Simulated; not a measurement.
C3H9NO can be A, `CCC(N)O`, or B, `CCOCN`.

Computed with an electronic-structure code on PBE0-D4/def2-TZVP structures; ΔE is electronic, products minus reactants. CBS: MP2 limit from def2 TZ/QZ plus the TZ coupled-cluster correction, frozen cores. DFT in def2-TZVPP. B3LYP here is the variant with VWN-RPA as its local correlation; programs differ in this. One conformer a species, not always the lowest.

Problem. Which is lower in electronic energy at CCSD(T)/CBS, and by how much? (Best estimate.)

Solution. Computed: A, by 11.0 kcal/mol.

Problem. Give E(B) − E(A) in kcal/mol with B3LYP, MP2/def2-TZVPP, HF/def2-TZVPP, CCSD(T)/def2-TZVPP, B3LYP-D4, B2PLYP, r2SCAN-D4. (Best estimate.)

Solution. The calculation gave: B3LYP 7.7, MP2/def2-TZVPP 11.3, HF/def2-TZVPP 7.3, CCSD(T)/def2-TZVPP 10.4, B3LYP-D4 8.7, B2PLYP 8.9, r2SCAN-D4 9.6. None reverses the order clearly.

Largest T1 diagnostic: 0.010.

In def2-TZVPP, CCSD(T) changes the Hartree–Fock value by +3.0 kcal/mol (the triples alone add +0.2 kcal/mol) and MP2 changes it by +4.0 kcal/mol. The D4 term adds +0.9 kcal/mol with B3LYP and +0.5 kcal/mol with PBE0; it sums over pairs of atoms, weighted by their polarisabilities, and B3LYP, whose exchange is more repulsive, gets the larger term.

Wall-clock times of runs on species here (14 atoms): PBE0-D4/def2-TZVPP single point (2 runs), 3.2 to 3.4 s each; r2SCAN-D4/def2-TZVPP single point (2 runs), 5.5 to 6 s each; PBE0-D4/def2-TZVP relaxation (2 runs), 19 to 27 s each; CCSD(T)/def2-TZVPP single point (2 runs), 5 min each. They ran on 4 threads of Arm Neoverse V1. The hosts were shared, and the program was a development build.
